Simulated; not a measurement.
C4H4O2 can be A, `C=C1CC(=O)O1`, or B, `Oc1ccco1`.

Isolated molecules relaxed with PBE0-D4/def2-TZVP; ΔE leaves out vibrations. CBS: MP2 limit from def2 TZ/QZ plus the TZ coupled-cluster correction, frozen cores. DFT in def2-TZVPP. B3LYP here is the variant with VWN-RPA as its local correlation; programs differ in this. One conformer a species, not always the lowest.

**Question.** Which is lower in electronic energy at CCSD(T)/CBS, and by how much? (Best estimate.)

**Answer.** The calculation gave: B, by 18.5 kJ/mol.

**Question.** Give E(B) − E(A) in kJ/mol with MP2/def2-TZVPP, ωB97M-V, PBE0-D4, PBE-D4, BLYP-D4, B3LYP, LDA (SPW92). (An estimate is asked.)

**Answer.** Computed: MP2/def2-TZVPP -24.9, ωB97M-V -14.7, PBE0-D4 -19.0, PBE-D4 -9.9, BLYP-D4 -3.7, B3LYP -10.0, LDA (SPW92) -36.2. None reverses the order clearly.

**Question.** Does the order hold for the free energy at 298.15 K (harmonic terms from PBE0-D4)? (Best estimate.)

**Answer.** The program gave: Yes: G(B) − G(A) = -12.8 kJ/mol, for one conformer each.

Largest T1 diagnostic: 0.015.

From r2SCAN to r2SCAN0 (25 % exact exchange), in def2-TZVPP and without D4, E(B) − E(A) moves by −7.1 kJ/mol. At CCSD(T), def2-SVP lies +9.7 kJ/mol from the extrapolated value and def2-TZVPP +6.5 kJ/mol.

Wall-clock times of runs on species here (10 atoms): BLYP-D4/def2-TZVPP single point (2 runs), 1.1 to 1.9 s each; CCSD(T)/def2-TZVPP single point (2 runs), 61 s to 2.9 min each. They ran on 4 threads of Arm Neoverse V1 or Intel Xeon Platinum 8488C. The hosts were shared, so the times are rough. The program was a development build.
